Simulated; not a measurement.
The input, for the program:

```yaml
crystal:
  periodic: [false, false, false]
  atoms:
    - {symbol: Ru, position_ang: [0.000000, 0.000000, 0.000000]}
    - {symbol: C, position_ang: [0.000000, 0.000000, 1.575400]}
basis:
  gaussian: {orbitals: def2-TZVPP}
magnetization: {spin_polarized: false, initial_magnetization: 2}
correlation: {method: fci, electrons: all}
```

```sh
$ dft run in.yaml --threads 1 --pin off --events-out ev --progress --plain --max-ram 2393MiB
```

(1) What does the program do with this input?

Answers

(1) Out of memory. The input was made wrong on purpose (too large for memory), so the run isn't a sound calculation of what was asked.
```
1064 factors; integrals over basis functions are off by at most 2.0e-7 eV
mean field evaluation 1: about -3585.3875 eV, gradient 2.9e1 eV
mean field evaluation 2: about -3585.5711 eV, gradient 2.9e1 eV
mean field evaluation 4: about -3587.4272 eV, gradient 8.1e0 eV
mean field evaluation 8: about -3587.6370 eV, gradient 8.1e-1 eV
mean field evaluation 16: about -3587.6496 eV, gradient 1.1e-6 eV
mean field evaluation 32: about -3587.6494 eV, gradient 1.6e-1 eV
mean field evaluation 64: about -3584.6942 eV, gradient 9.5e-1 eV
mean field evaluation 96: about -3587.6144 eV, gradient 8.7e-1 eV
mean field evaluation 128: about -3587.4889 eV, gradient 3.2e0 eV
mean field evaluation 160: about -3586.2840 eV, gradient 6.0e-1 eV
mean field evaluation 192: about -3586.2917 eV, gradient 2.8e-6 eV
mean field -3587.64956042 eV, -131.8436895493 hartree, gradient 1.4e-6 eV, S^2 2.000000; 14 other end points of the search recorded, 0 dependent functions left out
unrestricted determinant -3588.29616323 eV, -131.8674517641 hartree, S^2 2.7246
reference -3587.64956042 eV, -131.8436895493 hartree; 12, 10 occupied and 75, 77 virtual orbitals, 1064 factors
Error: with its determinants' occupation strings, the run needs 1836167.95 GiB of memory, and 2.33 GiB are given
refused for memory
```

Timing: the run behind this (2 atoms in its input) lasted 8 s of wall time on one thread of Arm Neoverse V2. The host was shared, so the time is rough. The program was a development build.
